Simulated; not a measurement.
Results of HSE06 (PAW) for fcc Cu.

Slab and bulk are held at r²SCAN geometries, not relaxed under HSE06 (forces of up to 0.18 eV/Å remain on the slab's outer atoms). An unreconstructed slab of the (111) face has 6 atoms, two equal faces of 5.540 Å² each and an energy of -39744.0845 eV. A bulk cell of 3 atoms with the same orientation and in-plane k mesh has -19872.4932 eV. Energies are extrapolated to zero smearing.

Settings: plane-wave cutoff 500 eV, 12×12×1 k mesh (along the axes of the cell as run), Fermi–Dirac smearing 0.1 eV, scalar-relativistic PAW data made under PBE.

Worked out: γ = (E_slab − N E_bulk per atom)/2A = [-39744.0845 − 6 × (-19872.4932/3)]/(2 × 5.540) = 0.0814 eV/Å². With 16.022 J/m² per eV/Å² this is 1.30 J/m², or 0.45 eV per surface cell and face.

Note: exact exchange on metals is sensitive to the k mesh and can open a false gap; the run warned that its exchange threshold was loose for the stress.
